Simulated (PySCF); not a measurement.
Protons, H atoms and electrons added to or taken from C=CC#N. All species are isolated molecules in the gas phase. One relaxed conformer stands for each flexible species; it need not be the lowest. Strings in code marks are SMILES.

The S1 excitation (TDA) from two functionals at the same geometries (r2SCAN-D4/def2-TZVP), both in PySCF: PBE-D3(BJ)/def2-TZVP and r2SCAN-D4/def2-TZVP. Excitations are Tamm–Dancoff values on a coarser integration grid. The basis has no diffuse functions, so Rydberg states are missing or too high.

```tsv
species	PBE-D3(BJ)/def2-TZVP (eV)	r2SCAN-D4/def2-TZVP (eV)
neutral parent (`C=CC#N`)	5.70	6.06
proton added at C1 (`C[CH+]C#N` (not the most basic site))	2.99	3.29
proton added at N4 (`C=CC#[NH+]`)	5.61	6.05
```

Over these rows, drawn at random from the members with no instability flagged (it was tested for open shells, ions and some series alone), PBE minus r2SCAN-D4: mean -0.37 eV, from -0.44 eV to -0.30 eV.
